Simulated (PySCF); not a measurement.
Isomers of C3H4F2, mass 78.028 u with the commonest isotopes. Theory: PBE0-D3(BJ)/def2-SVP geometry optimisation, gas phase in PySCF 2.14.0. One conformer each, none proved a minimum here; rigid rotors.

Question: Order these by radius of gyration √(Σ m r²/M), largest first.
A. `[F:1]/[CH:2]=[CH:3]\[CH2:4][F:5]` with C2–C3–C4–F5 129°
B. `[CH2:1]=[C:2]([F:3])[CH2:4][F:5]` with C1–C2–C4–F5 0°
C. `[CH2:1]=[CH:2][CH:3]([F:4])[F:5]` with C1–C2–C3–F4 7°
D. `F[C@@H]1C[C@H]1F`

Answer: A (1.680 Å), B (1.533 Å), D (1.493 Å), C (1.471 Å).

Question: Order these by rotational constant B, smallest first.
A. `[CH2:1]=[C:2]([F:3])[CH2:4][F:5]` with C1–C2–C4–F5 0°
B. `[F:1]/[CH:2]=[CH:3]\[CH2:4][F:5]` with C2–C3–C4–F5 129°
C. `[CH2:1]=[CH:2][CH:3]([F:4])[F:5]` with C1–C2–C3–F4 7°
D. `F[C@@H]1C[C@H]1F`

Answer: B (2622 MHz), D (3588 MHz), A (3828 MHz), C (4216 MHz).

Question: Order these by dipole moment, largest first.
A. `F[C@@H]1C[C@H]1F`
B. `[CH2:1]=[C:2]([F:3])[CH2:4][F:5]` with C1–C2–C4–F5 0°
C. `[F:1]/[CH:2]=[CH:3]\[CH2:4][F:5]` with C2–C3–C4–F5 129°
D. `C/C(F)=C\F`
E. `[CH2:1]=[CH:2][CH:3]([F:4])[F:5]` with C1–C2–C3–F4 7°

Answer: E (1.99 D), C (1.80 D), A (1.03 D), D (0.64 D), B (0.45 D).

```json
{"SMILES": "C=CC(F)F", "point group": "C1", "Ia (u·Å²)": "56.27", "Ib (u·Å²)": "119.87", "Ic (u·Å²)": "161.70", "κ": "-0.63", "μa (D)": "1.49", "μb (D)": "0.63", "μc (D)": "1.17"}
{"SMILES": "F/C=C\\CF", "point group": "C1", "Ia (u·Å²)": "35.49", "Ib (u·Å²)": "192.72", "Ic (u·Å²)": "212.42", "κ": "-0.96", "μa (D)": "1.09", "μb (D)": "1.10", "μc (D)": "0.92"}
{"SMILES": "F[C@@H]1C[C@H]1F", "point group": "C2", "Ia (u·Å²)": "43.47", "Ib (u·Å²)": "140.86", "Ic (u·Å²)": "163.39", "κ": "-0.88", "μa (D)": "0.00", "μb (D)": "1.03", "μc (D)": "0.00"}
{"SMILES": "C=C(F)CF", "point group": "Cs", "Ia (u·Å²)": "52.87", "Ib (u·Å²)": "132.02", "Ic (u·Å²)": "181.69", "κ": "-0.69", "μa (D)": "0.03", "μb (D)": "0.45", "μc (D)": "0.00"}
{"SMILES": "C/C(F)=C\\F", "point group": "Cs", "Ia (u·Å²)": "55.84", "Ib (u·Å²)": "132.58", "Ic (u·Å²)": "185.23", "κ": "-0.66", "μa (D)": "0.24", "μb (D)": "0.59", "μc (D)": "0.00"}
```

Timing: 5 timed runs behind this (PBE0-D3(BJ)/def2-SVP geometry optimisation; inputs of 9 atoms) needed 16 to 25 s of wall time each (median 19 s), on one thread of Arm Neoverse V1 (where recorded). Some hosts were shared, so the times are rough.
